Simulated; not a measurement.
**Molecular dynamics of BClH₃N**

Input file:

```yaml
crystal:
  periodic: [false, false, false]
  atoms:
    - { symbol: B, position_ang: [-0.4978, 0.4182, -0.302] }
    - { symbol: Cl, position_ang: [0.5509, -0.9544, -1.6126] }
    - { symbol: "N", position_ang: [0.164, 0.0334, 0.7853] }
    - { symbol: H, position_ang: [0.8912, -0.8598, 0.1118] }
    - { symbol: H, position_ang: [-1.303, 1.1119, -0.7457] }
    - { symbol: H, position_ang: [0.1947, 0.2507, 1.7632] }
magnetization:
  spin_polarized: true
basis:
  gaussian: { orbitals: def2-SVP }
hamiltonian:
  xc: blyp
md:
  timestep: 0.5
  n_steps: 150
  ensemble: nve
  temperature: 600.0
  initial_velocities: maxwell_boltzmann
  seed: 914052
```

Launched with:

```bash
$ dft run input.yaml --threads 1 --pin off --max-ram 2048MiB --backend cpu --events-out ev --progress --plain --runs-dir out
```

It starts from a rough guess of a transition structure, not a stationary point.

Output, in part (one step line in 2, the closing report, with atoms numbered from 0):

```
md step     0: t =     0.00 fs  T =   600.0 K  F+E_penalty+E_count = -14731.05061614 eV  E_kin = 0.310224 eV  conserved = -14730.74039214 eV  (28 SCF iters)
md step     2: t =     1.00 fs  T =   741.5 K  F+E_penalty+E_count = -14731.12440720 eV  E_kin = 0.383396 eV  conserved = -14730.74101119 eV  (32 SCF iters)
md step     4: t =     2.00 fs  T =   968.9 K  F+E_penalty+E_count = -14731.24161062 eV  E_kin = 0.500953 eV  conserved = -14730.74065775 eV  (32 SCF iters)
md step     6: t =     3.00 fs  T =  1309.9 K  F+E_penalty+E_count = -14731.41842608 eV  E_kin = 0.677256 eV  conserved = -14730.74116996 eV  (30 SCF iters)
md step     8: t =     4.00 fs  T =  1695.4 K  F+E_penalty+E_count = -14731.62228849 eV  E_kin = 0.876610 eV  conserved = -14730.74567872 eV  (30 SCF iters)
md step    10: t =     5.00 fs  T =  1724.7 K  F+E_penalty+E_count = -14731.64123079 eV  E_kin = 0.891713 eV  conserved = -14730.74951734 eV  (29 SCF iters)
md step    12: t =     6.00 fs  T =  1423.9 K  F+E_penalty+E_count = -14731.47046882 eV  E_kin = 0.736209 eV  conserved = -14730.73425935 eV  (29 SCF iters)
md step    14: t =     7.00 fs  T =  2120.8 K  F+E_penalty+E_count = -14731.84031167 eV  E_kin = 1.096555 eV  conserved = -14730.74375647 eV  (29 SCF iters)
md step    16: t =     8.00 fs  T =  3054.8 K  F+E_penalty+E_count = -14732.33332651 eV  E_kin = 1.579456 eV  conserved = -14730.75387008 eV  (29 SCF iters)
md step    18: t =     9.00 fs  T =  3039.2 K  F+E_penalty+E_count = -14732.31835319 eV  E_kin = 1.571371 eV  conserved = -14730.74698238 eV  (29 SCF iters)
md step    20: t =    10.00 fs  T =  2538.7 K  F+E_penalty+E_count = -14732.05478902 eV  E_kin = 1.312634 eV  conserved = -14730.74215466 eV  (30 SCF iters)
md step    22: t =    11.00 fs  T =  2099.9 K  F+E_penalty+E_count = -14731.82535322 eV  E_kin = 1.085728 eV  conserved = -14730.73962562 eV  (30 SCF iters)
md step    24: t =    12.00 fs  T =  2027.3 K  F+E_penalty+E_count = -14731.78695341 eV  E_kin = 1.048220 eV  conserved = -14730.73873359 eV  (32 SCF iters)
md step    26: t =    13.00 fs  T =  2429.7 K  F+E_penalty+E_count = -14731.99589630 eV  E_kin = 1.256275 eV  conserved = -14730.73962167 eV  (32 SCF iters)
md step    28: t =    14.00 fs  T =  3189.1 K  F+E_penalty+E_count = -14732.39230296 eV  E_kin = 1.648869 eV  conserved = -14730.74343382 eV  (29 SCF iters)
md step    30: t =    15.00 fs  T =  3837.3 K  F+E_penalty+E_count = -14732.73581412 eV  E_kin = 1.984029 eV  conserved = -14730.75178504 eV  (29 SCF iters)
md step    32: t =    16.00 fs  T =  3590.1 K  F+E_penalty+E_count = -14732.60817940 eV  E_kin = 1.856211 eV  conserved = -14730.75196827 eV  (29 SCF iters)
md step    34: t =    17.00 fs  T =  2876.8 K  F+E_penalty+E_count = -14732.21769364 eV  E_kin = 1.487415 eV  conserved = -14730.73027861 eV  (30 SCF iters)
md step    36: t =    18.00 fs  T =  3449.0 K  F+E_penalty+E_count = -14732.52995419 eV  E_kin = 1.783297 eV  conserved = -14730.74665760 eV  (30 SCF iters)
md step    38: t =    19.00 fs  T =  4075.8 K  F+E_penalty+E_count = -14732.85977490 eV  E_kin = 2.107344 eV  conserved = -14730.75243051 eV  (29 SCF iters)
md step    40: t =    20.00 fs  T =  3800.7 K  F+E_penalty+E_count = -14732.71048701 eV  E_kin = 1.965136 eV  conserved = -14730.74535081 eV  (30 SCF iters)
md step    42: t =    21.00 fs  T =  3195.6 K  F+E_penalty+E_count = -14732.39329572 eV  E_kin = 1.652244 eV  conserved = -14730.74105185 eV  (30 SCF iters)
md step    44: t =    22.00 fs  T =  2774.7 K  F+E_penalty+E_count = -14732.17392639 eV  E_kin = 1.434654 eV  conserved = -14730.73927192 eV  (30 SCF iters)
md step    46: t =    23.00 fs  T =  2769.1 K  F+E_penalty+E_count = -14732.17093178 eV  E_kin = 1.431717 eV  conserved = -14730.73921432 eV  (31 SCF iters)
md step    48: t =    24.00 fs  T =  3170.3 K  F+E_penalty+E_count = -14732.38153885 eV  E_kin = 1.639161 eV  conserved = -14730.74237738 eV  (30 SCF iters)
md step    50: t =    25.00 fs  T =  3574.4 K  F+E_penalty+E_count = -14732.59950538 eV  E_kin = 1.848108 eV  conserved = -14730.75139761 eV  (29 SCF iters)
md step    52: t =    26.00 fs  T =  3116.3 K  F+E_penalty+E_count = -14732.36546889 eV  E_kin = 1.611236 eV  conserved = -14730.75423317 eV  (29 SCF iters)
md step    54: t =    27.00 fs  T =  2077.8 K  F+E_penalty+E_count = -14731.80489188 eV  E_kin = 1.074280 eV  conserved = -14730.73061185 eV  (28 SCF iters)
md step    56: t =    28.00 fs  T =  2424.4 K  F+E_penalty+E_count = -14732.00064347 eV  E_kin = 1.253528 eV  conserved = -14730.74711529 eV  (29 SCF iters)
md step    58: t =    29.00 fs  T =  2945.8 K  F+E_penalty+E_count = -14732.27556510 eV  E_kin = 1.523081 eV  conserved = -14730.75248439 eV  (28 SCF iters)
md step    60: t =    30.00 fs  T =  2633.6 K  F+E_penalty+E_count = -14732.10638477 eV  E_kin = 1.361666 eV  conserved = -14730.74471860 eV  (29 SCF iters)
md step    62: t =    31.00 fs  T =  2100.1 K  F+E_penalty+E_count = -14731.82580967 eV  E_kin = 1.085847 eV  conserved = -14730.73996281 eV  (29 SCF iters)
md step    64: t =    32.00 fs  T =  1890.7 K  F+E_penalty+E_count = -14731.71585930 eV  E_kin = 0.977587 eV  conserved = -14730.73827256 eV  (31 SCF iters)
md step    66: t =    33.00 fs  T =  2213.7 K  F+E_penalty+E_count = -14731.88372520 eV  E_kin = 1.144546 eV  conserved = -14730.73917904 eV  (31 SCF iters)
md step    68: t =    34.00 fs  T =  2949.8 K  F+E_penalty+E_count = -14732.26854243 eV  E_kin = 1.525159 eV  conserved = -14730.74338299 eV  (30 SCF iters)
md step    70: t =    35.00 fs  T =  3581.7 K  F+E_penalty+E_count = -14732.60386897 eV  E_kin = 1.851905 eV  conserved = -14730.75196372 eV  (30 SCF iters)
md step    72: t =    36.00 fs  T =  3278.8 K  F+E_penalty+E_count = -14732.44868716 eV  E_kin = 1.695296 eV  conserved = -14730.75339138 eV  (29 SCF iters)
md step    74: t =    37.00 fs  T =  2351.3 K  F+E_penalty+E_count = -14731.94820738 eV  E_kin = 1.215704 eV  conserved = -14730.73250355 eV  (30 SCF iters)
md step    76: t =    38.00 fs  T =  2618.7 K  F+E_penalty+E_count = -14732.09824566 eV  E_kin = 1.353989 eV  conserved = -14730.74425702 eV  (29 SCF iters)
md step    78: t =    39.00 fs  T =  3200.5 K  F+E_penalty+E_count = -14732.40720687 eV  E_kin = 1.654798 eV  conserved = -14730.75240919 eV  (30 SCF iters)
md step    80: t =    40.00 fs  T =  2950.9 K  F+E_penalty+E_count = -14732.27178095 eV  E_kin = 1.525733 eV  conserved = -14730.74604827 eV  (31 SCF iters)
md step    82: t =    41.00 fs  T =  2300.2 K  F+E_penalty+E_count = -14731.93002138 eV  E_kin = 1.189299 eV  conserved = -14730.74072276 eV  (32 SCF iters)
md step    84: t =    42.00 fs  T =  1832.9 K  F+E_penalty+E_count = -14731.68609201 eV  E_kin = 0.947681 eV  conserved = -14730.73841096 eV  (32 SCF iters)
md step    86: t =    43.00 fs  T =  1834.8 K  F+E_penalty+E_count = -14731.68704426 eV  E_kin = 0.948658 eV  conserved = -14730.73838620 eV  (32 SCF iters)
md step    88: t =    44.00 fs  T =  2302.9 K  F+E_penalty+E_count = -14731.93177997 eV  E_kin = 1.190703 eV  conserved = -14730.74107732 eV  (31 SCF iters)
md step    90: t =    45.00 fs  T =  2894.3 K  F+E_penalty+E_count = -14732.24461594 eV  E_kin = 1.496460 eV  conserved = -14730.74815570 eV  (30 SCF iters)
md step    92: t =    46.00 fs  T =  2855.4 K  F+E_penalty+E_count = -14732.23117565 eV  E_kin = 1.476355 eV  conserved = -14730.75482038 eV  (29 SCF iters)
md step    94: t =    47.00 fs  T =  1893.5 K  F+E_penalty+E_count = -14731.71675727 eV  E_kin = 0.979013 eV  conserved = -14730.73774418 eV  (30 SCF iters)
md step    96: t =    48.00 fs  T =  1766.5 K  F+E_penalty+E_count = -14731.64994609 eV  E_kin = 0.913328 eV  conserved = -14730.73661792 eV  (29 SCF iters)
md step    98: t =    49.00 fs  T =  2562.6 K  F+E_penalty+E_count = -14732.07948633 eV  E_kin = 1.324978 eV  conserved = -14730.75450790 eV  (29 SCF iters)
md step   100: t =    50.00 fs  T =  2488.4 K  F+E_penalty+E_count = -14732.03505856 eV  E_kin = 1.286578 eV  conserved = -14730.74848055 eV  (29 SCF iters)
md step   102: t =    51.00 fs  T =  1758.7 K  F+E_penalty+E_count = -14731.65057431 eV  E_kin = 0.909344 eV  conserved = -14730.74123079 eV  (30 SCF iters)
md step   104: t =    52.00 fs  T =  1138.5 K  F+E_penalty+E_count = -14731.32684813 eV  E_kin = 0.588626 eV  conserved = -14730.73822193 eV  (31 SCF iters)
md step   106: t =    53.00 fs  T =  1007.1 K  F+E_penalty+E_count = -14731.25869542 eV  E_kin = 0.520705 eV  conserved = -14730.73799037 eV  (31 SCF iters)
md step   108: t =    54.00 fs  T =  1395.3 K  F+E_penalty+E_count = -14731.46185226 eV  E_kin = 0.721436 eV  conserved = -14730.74041667 eV  (30 SCF iters)
md step   110: t =    55.00 fs  T =  1991.5 K  F+E_penalty+E_count = -14731.77682948 eV  E_kin = 1.029702 eV  conserved = -14730.74712768 eV  (31 SCF iters)
md step   112: t =    56.00 fs  T =  2060.9 K  F+E_penalty+E_count = -14731.82023073 eV  E_kin = 1.065576 eV  conserved = -14730.75465504 eV  (30 SCF iters)
md step   114: t =    57.00 fs  T =  1188.5 K  F+E_penalty+E_count = -14731.35367252 eV  E_kin = 0.614527 eV  conserved = -14730.73914535 eV  (30 SCF iters)
md step   116: t =    58.00 fs  T =  1046.5 K  F+E_penalty+E_count = -14731.27608039 eV  E_kin = 0.541106 eV  conserved = -14730.73497411 eV  (28 SCF iters)
md step   118: t =    59.00 fs  T =  1946.7 K  F+E_penalty+E_count = -14731.76104203 eV  E_kin = 1.006502 eV  conserved = -14730.75454033 eV  (29 SCF iters)
md step   120: t =    60.00 fs  T =  2017.4 K  F+E_penalty+E_count = -14731.79180819 eV  E_kin = 1.043065 eV  conserved = -14730.74874326 eV  (31 SCF iters)
md step   122: t =    61.00 fs  T =  1429.5 K  F+E_penalty+E_count = -14731.48011949 eV  E_kin = 0.739086 eV  conserved = -14730.74103307 eV  (30 SCF iters)
md step   124: t =    62.00 fs  T =   992.6 K  F+E_penalty+E_count = -14731.25131543 eV  E_kin = 0.513234 eV  conserved = -14730.73808146 eV  (32 SCF iters)
md step   126: t =    63.00 fs  T =  1082.7 K  F+E_penalty+E_count = -14731.29814633 eV  E_kin = 0.559781 eV  conserved = -14730.73836549 eV  (31 SCF iters)
md step   128: t =    64.00 fs  T =  1672.1 K  F+E_penalty+E_count = -14731.60591475 eV  E_kin = 0.864539 eV  conserved = -14730.74137565 eV  (30 SCF iters)
md step   130: t =    65.00 fs  T =  2385.9 K  F+E_penalty+E_count = -14731.98144123 eV  E_kin = 1.233588 eV  conserved = -14730.74785288 eV  (29 SCF iters)
md step   132: t =    66.00 fs  T =  2514.1 K  F+E_penalty+E_count = -14732.05383977 eV  E_kin = 1.299903 eV  conserved = -14730.75393726 eV  (29 SCF iters)
md step   134: t =    67.00 fs  T =  1703.9 K  F+E_penalty+E_count = -14731.62199625 eV  E_kin = 0.880977 eV  conserved = -14730.74101938 eV  (30 SCF iters)
md step   136: t =    68.00 fs  T =  1409.8 K  F+E_penalty+E_count = -14731.46271216 eV  E_kin = 0.728928 eV  conserved = -14730.73378444 eV  (30 SCF iters)
md step   138: t =    69.00 fs  T =  2199.4 K  F+E_penalty+E_count = -14731.88935295 eV  E_kin = 1.137170 eV  conserved = -14730.75218257 eV  (31 SCF iters)
md step   140: t =    70.00 fs  T =  2388.1 K  F+E_penalty+E_count = -14731.98367908 eV  E_kin = 1.234750 eV  conserved = -14730.74892933 eV  (31 SCF iters)
md step   142: t =    71.00 fs  T =  1909.9 K  F+E_penalty+E_count = -14731.72907856 eV  E_kin = 0.987520 eV  conserved = -14730.74155848 eV  (31 SCF iters)
md step   144: t =    72.00 fs  T =  1501.7 K  F+E_penalty+E_count = -14731.51470985 eV  E_kin = 0.776430 eV  conserved = -14730.73828034 eV  (32 SCF iters)
md step   146: t =    73.00 fs  T =  1570.8 K  F+E_penalty+E_count = -14731.55006796 eV  E_kin = 0.812191 eV  conserved = -14730.73787708 eV  (31 SCF iters)
md step   148: t =    74.00 fs  T =  2172.2 K  F+E_penalty+E_count = -14731.86302095 eV  E_kin = 1.123104 eV  conserved = -14730.73991656 eV  (32 SCF iters)
md step   150: t =    75.00 fs  T =  3048.5 K  F+E_penalty+E_count = -14732.32141144 eV  E_kin = 1.576190 eV  conserved = -14730.74522147 eV  (29 SCF iters)
Total energy: -14732.32168932 eV, -541.4028361564 hartree
Atom 0 at    -0.336935     0.198470    -0.335216 Å, force     1.862812    -1.599986     2.632954 eV/Å
Atom 1 at     0.513587    -0.950097    -1.771584 Å, force    -1.139721     1.900249     2.183005 eV/Å
Atom 2 at     0.158114     0.173139     1.093469 Å, force     2.389710    -2.314761    -3.117232 eV/Å
Atom 3 at     1.091727    -0.430543     1.218757 Å, force    -2.444696     1.511414     0.040785 eV/Å
Atom 4 at    -1.318383     0.841650    -0.415314 Å, force    -0.690276     0.292496    -1.017277 eV/Å
Atom 5 at    -0.321549     0.355008     1.991049 Å, force     0.022171     0.210588    -0.722234 eV/Å
Dipole moment:     0.007874     0.083399     0.602592 e Å
```

The run went to its last step. The conserved energy stayed within 2.6 meV per atom of its start (net change -0.8 meV per atom), so the integration is sound. The kinetic energy rose, since the run started high on the potential surface and went downhill. A run of 0.075 ps of so small a system gives no equilibrium averages. The orbitals were unrestricted but ended closed-shell.

The planned step would form Cl2–H4 and break B1–Cl2, N3–H4. These pairs go: Cl2–H4 1.76 → 3.09 Å, B1–Cl2 2.17 → 2.03 Å, N3–H4 1.33 → 1.12 Å. In the last frame they stand as before the step (other bonds may differ from the relaxed reactants and products). It ends as one piece, BClH3N. Pairs count as bonded within 1.25 times the sum of covalent radii (0.12 Å more for H–H).

Last frame:

```xyz
6
Properties=species:S:1:pos:R:3
B -0.337 0.199 -0.335
Cl 0.514 -0.950 -1.772
N 0.158 0.173 1.093
H 1.092 -0.430 1.219
H -1.318 0.842 -0.415
H -0.322 0.355 1.991
```

Time of the run: 5.8 min on 1 thread of Intel(R) Xeon(R) Platinum 8259CL CPU @ 2.50GHz (Skylake/Cascade Lake) (shared host), peak memory 0.13 GiB.
